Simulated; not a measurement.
Species: CH$_{2}$N (charge 0, doublet). It need not be the lowest isomer of its formula. SMILES: C=[N]
Structure (B3LYP-D3(BJ)/def2-TZVP minimum search):
```xyz
4

N      0.6782     0.2132     0.1933
C     -0.4611    -0.1449    -0.1314
H     -0.6437    -1.1146    -0.6137
H     -1.3376     0.4917     0.0492
```
Charge 0, spin multiplicity 2.

Wanted: atomisation energy (electronic, to ground-state atoms), in eV. Correlated levels leave the core frozen unless marked. UHF or UKS for open shells. Spin-orbit coupling is left out. Non-relativistic. The coupled-cluster limit lacks core correlation, which all-electron functionals hold. CBS marks a two-point X^-3 extrapolation of the correlation energy; Hartree-Fock from the larger set.

```tsv
level	program	atomisation energy (eV)
HF/def2-SVPD	unnamed code	10.36
revPBE/def2-TZVPD	unnamed code	15.07
```

Task: Estimate the value at CCSD(T)/CBS(def2-TZVPPD,def2-QZVPPD) as computed with an electronic-structure code.

Result: 14.80 eV
